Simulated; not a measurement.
The input, for the program:

```yaml
crystal:
  periodic: [false, false, false]
  atoms:
    - {symbol: C, position_ang: [-0.007272, -0.000001, 1.189056]}
    - {symbol: S, position_ang: [-0.000232, 0.000000, -0.592809]}
    - {symbol: H, position_ang: [1.043518, 0.000004, 1.502027]}
    - {symbol: H, position_ang: [-0.474742, 0.898302, 1.593877]}
    - {symbol: H, position_ang: [-0.474733, -0.898309, 1.593876]}
basis:
  gaussian: {orbitals: cc-pVDZ}
total_charge: 1
magnetization: {spin_polarized: false, initial_magnetization: 2}
hamiltonian: {xc: hf}
output: {orbitals: {seedname: orbitals}}
```

```sh
$ dft run in.yaml --threads 1 --pin off --events-out ev --progress --plain --max-ram 2393MiB
```

**Question.** Roughly how long does this take on 1 thread of Arm Neoverse V1, shared host, and how much host memory?

**Answer.** 0.3 s wall and 0.07 GiB.

```
452 factors; integrals over basis functions are off by at most 1.1e-3 eV
mean field evaluation 1: about -11884.0617 eV, gradient 2.7e1 eV
mean field evaluation 2: about -11884.1210 eV, gradient 2.7e1 eV
mean field evaluation 4: about -11886.3089 eV, gradient 3.3e0 eV
mean field evaluation 8: about -11886.3638 eV, gradient 2.1e-1 eV
mean field evaluation 16: about -11886.3642 eV, gradient 1.0e-5 eV
mean field -11886.36416095 eV, -436.8158260478 hartree, gradient 1.0e-5 eV, S^2 2.000000; 0 other end points of the search recorded, 0 dependent functions left out
reference -11886.36416095 eV, -436.8158260478 hartree; 13, 11 occupied and 34, 36 virtual orbitals, 452 factors
Total energy: -11886.36416095 eV, -436.8158260478 hartree
```
